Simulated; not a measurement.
Results of r²SCAN (plane waves, PAW) for GeS (Pnma, No. 62).

Run with plane-wave cutoff 560 eV, 16×14×6 k mesh (along the axes of the cell as run), Fermi–Dirac smearing 0.05 eV, scalar-relativistic PAW data made under PBE.

Energies at three volumes about the minimum:

```json
[
 {"V (Å³/atom)": "21.669", "E − E_lowest (meV/atom)": "0.54"},
 {"V (Å³/atom)": "22.111", "E − E_lowest (meV/atom)": "0.00"},
 {"V (Å³/atom)": "22.553", "E − E_lowest (meV/atom)": "0.47"}
]
```

Fit a parabola by hand: where is the minimum, and what is the bulk modulus?

Slopes: (0.00 − 0.54)/(22.111 − 21.669) = -1.222 and (0.47 − 0.00)/(22.553 − 22.111) = 1.063 meV/Å³. Curvature E″ = 2 × (1.063 − (-1.222))/(22.553 − 21.669) = 5.170 meV/Å⁶. From the middle of the first interval, the slope vanishes at V0 = 21.8900 − (-1.222)/5.170 = 22.126 Å³/atom. B = V0 E″ = 22.126 × 5.170 meV/Å³ × 0.1602 GPa per meV/Å³ = 18.3 GPa. The full Birch–Murnaghan fit to all volumes gives V0 = 22.113 Å³/atom and B0 = 18.2 GPa.

Shape and atoms are relaxed at each volume.

Note: the volume lies 8 % above that of the published cell; the bulk modulus comes from volumes at which shape and atoms were relaxed; the cell has widely spaced layers and the level no dispersion term, so their spacing and the moduli can rest on weak binding.
